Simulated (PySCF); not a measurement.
# doublet CH5BO−: levels of theory compared

Wanted: a comparison of 6 runs (U-r2SCAN/6-311+G**, UBLYP/6-311+G**, UM06-L/6-311+G**, UPBE/6-311+G**, UPBE0/6-311+G**, UTPSS/6-311+G**) of doublet CH5BO−. Input form: a Python script.

The results are computed with PySCF 2.14.0.

### 1 The molecule

CH5BO− has 8 atoms, charge -1, and is taken as a doublet. As SMILES of the parent species, `CBO`. The shape is that of a PBE0-D4/def2-TZVP optimisation. This is one conformer, not always the lowest. That shape belongs to the parent species and isn't relaxed for this state.

Bond lengths: C1–B2 1.559 Å, B2–O3 1.357 Å, C1–H4 1.092 Å, C1–H5 1.096 Å, C1–H6 1.096 Å, B2–H7 1.207 Å, O3–H8 0.960 Å. Angles: C1–B2–O3 119.4°, C1–B2–H7 121.8°, O3–B2–H7 118.7°, B2–C1–H4 113.4°, B2–C1–H5 110.2°, B2–C1–H6 110.2°, B2–O3–H8 113.1°, H4–C1–H5 108.7°, H4–C1–H6 108.7°, H5–C1–H6 105.3°.

### 2 A single-point energy at U-r2SCAN/6-311+G(d,p) (run 1)

job.py reads:

```python
from pyscf import gto, dft

mol = gto.M(
    atom=[
    ('C', (-0.618600, 0.710300, -0.324600)),
    ('B', (0.508800, -0.240100, 0.180200)),
    ('O', (0.240700, -1.558300, 0.355600)),
    ('H', (-1.568300, 0.201200, -0.499400)),
    ('H', (-0.308500, 1.205100, -1.251900)),
    ('H', (-0.780500, 1.520100, 0.395700)),
    ('H', (1.620500, 0.163100, 0.420800)),
    ('H', (0.998200, -2.058400, 0.667700)),
],
    verbose=3,
    basis='6-311+g**',
    max_memory=1860,
    charge=-1,
    spin=1,
)

mf = dft.UKS(mol)
mf.xc = 'r2scan'
mf.grids.level = 5
mf.conv_tol = 1e-10
mf.kernel()
if not mf.converged:
    mf = mf.newton().run(mf.mo_coeff, mf.mo_occ)

energy = mf.e_tot
print('Final energy', energy)
```

Started as:

```
$ OMP_NUM_THREADS=1 python job.py
```

Log:

```text
WARN: HOMO -0.0925332406029753 >= LUMO -0.0925332406029717

converged SCF energy = -141.162187108129  <S^2> = 0.75049317  2S+1 = 2.0004931
Final energy -141.1621871081291
```

Wall time 82 s (1 thread of Arm Neoverse V2, shared host); peak memory 0.54 GiB.

### 3 The energy at UBLYP/6-311+G(d,p) (run 2)

input.py reads:

```python
from pyscf import gto, dft

mol = gto.M(
    atom='''
C     -1.168985     1.342272    -0.613405
B      0.961493    -0.453723     0.340529
O      0.454857    -2.944760     0.671987
H     -2.963657     0.380213    -0.943729
H     -0.582981     2.277309    -2.365748
H     -1.474931     2.872573     0.747765
H      3.062301     0.308214     0.795197
H      1.886325    -3.889812     1.261770
''',
    verbose=3,
    max_memory=1860,
    basis='6-311+g**',
    unit='bohr',
    charge=-1,
    spin=1,
)

mf = dft.UKS(mol, xc='blyp')
mf.grids.level = 5
mf.conv_tol = 1e-10
mf.kernel()
if not mf.converged:
    mf = mf.newton().run(mf.mo_coeff, mf.mo_occ)

energy = mf.e_tot
print('E(%s) = %.9f' % ('BLYP', energy))
```

Started as:

```
$ OMP_NUM_THREADS=1 python input.py
```

Log:

```text
WARN: HOMO -0.0936772514295079 >= LUMO -0.0936772514295114

WARN: HOMO 0.171136778719688 >= LUMO 0.171012081834882

WARN: HOMO 0.100817890961331 >= LUMO 0.101360604188162

converged SCF energy = -141.194934614934  <S^2> = 0.75012206  2S+1 = 2.0001221
E(BLYP) = -141.194934615
```

Run time: 35 s. Hardware: 1 thread of Arm Neoverse V2, shared host; peak memory 0.49 GiB.

### 4 A single-point energy at UM06-L/6-311+G(d,p) (run 3)

run.py reads:

```python
from pyscf import gto, dft

mol = gto.Mole()
mol.atom = '''
C     -0.618600     0.710300    -0.324600
B      0.508800    -0.240100     0.180200
O      0.240700    -1.558300     0.355600
H     -1.568300     0.201200    -0.499400
H     -0.308500     1.205100    -1.251900
H     -0.780500     1.520100     0.395700
H      1.620500     0.163100     0.420800
H      0.998200    -2.058400     0.667700
'''
mol.spin = 1
mol.basis = '6-311+g**'
mol.charge = -1
mol.verbose = 3
mol.max_memory = 1860
mol.build()

mf = dft.UKS(mol, xc='m06-l')
mf.grids.level = 5
mf.conv_tol = 1e-10
mf.kernel()
if not mf.converged:
    mf = mf.newton().run(mf.mo_coeff, mf.mo_occ)

e_tot = mf.e_tot
print('E = %.10f Eh' % e_tot)
```

Started as:

```
$ OMP_NUM_THREADS=1 python run.py
```

Log:

```text
WARN: HOMO -0.0945858950873237 >= LUMO -0.0945858950873273

converged SCF energy = -141.211193976891  <S^2> = 0.75121757  2S+1 = 2.0012172
E = -141.2111939769 Eh
```

Wall time 2.5 min (1 thread of Arm Neoverse V2, shared host); peak memory 0.54 GiB.

Runs 4 to 5 aren't shown in full; the table further down has their settings and results.

### 5 The energy at UTPSS/6-311+G(d,p) (run 6)

calc.py reads:

```python
from pyscf import gto, dft

system = gto.Mole()
system.atom = '''
C     -1.168985     1.342272    -0.613405
B      0.961493    -0.453723     0.340529
O      0.454857    -2.944760     0.671987
H     -2.963657     0.380213    -0.943729
H     -0.582981     2.277309    -2.365748
H     -1.474931     2.872573     0.747765
H      3.062301     0.308214     0.795197
H      1.886325    -3.889812     1.261770
'''
system.max_memory = 1860
system.verbose = 4
system.spin = 1
system.basis = '6-311+g**'
system.unit = 'bohr'
system.charge = -1
system.build()

ks = dft.UKS(system, xc='tpss')
ks.conv_tol = 1e-10
ks.grids.level = 5
ks.kernel()
if not ks.converged:
    ks = ks.newton().run(ks.mo_coeff, ks.mo_occ)

energy = ks.e_tot
print('E = %.10f Eh' % energy)
```

Started as:

```
$ OMP_NUM_THREADS=1 python calc.py
```

Log:

```text
PySCF version 2.14.0

[... 58 lines left out ...]
WARN: HOMO -0.0974884909749854 >= LUMO -0.0974884909749782
[... 62 lines left out ...]
converged SCF energy = -141.268766521681  <S^2> = 0.75017032  2S+1 = 2.0001703
E = -141.2687665217 Eh
```

It took 89 s on 1 thread of Arm Neoverse V2, shared host; peak memory 0.55 GiB.

### 6 All runs side by side

```csv
run,level,energy (Eh),HOMO energy (eV),LUMO energy (eV),⟨S²⟩,wall time
1,U-r2SCAN/6-311+G**,-141.162187,2.28,2.66,0.750,82 s
2,UBLYP/6-311+G**,-141.194935,2.40,2.73,0.750,35 s
3,UM06-L/6-311+G**,-141.211194,2.79,3.28,0.751,2.5 min
4,UPBE/6-311+G**,-141.064156,2.25,2.59,0.750,34 s
5,UPBE0/6-311+G**,-141.076327,1.98,2.97,0.750,41 s
6,UTPSS/6-311+G**,-141.268767,2.34,2.63,0.750,89 s
```

### 7 What came out

| quantity | value |
| --- | --- |
| run 6: total energy | -141.26877 Eh |
| run 6: HOMO energy (highest over α and β) | 2.34 eV |
| run 6: LUMO energy (lowest over α and β) | 2.63 eV |
| run 6: ⟨S²⟩ | 0.750 |

What this shows: Totals of different functionals can't be ranked against each other. In runs 1, 2, 3, 4, 5, 6 the HOMO lies above zero, so the outermost electron may be held by the basis alone. All runs together took 7.1 min, the longest 2.5 min.
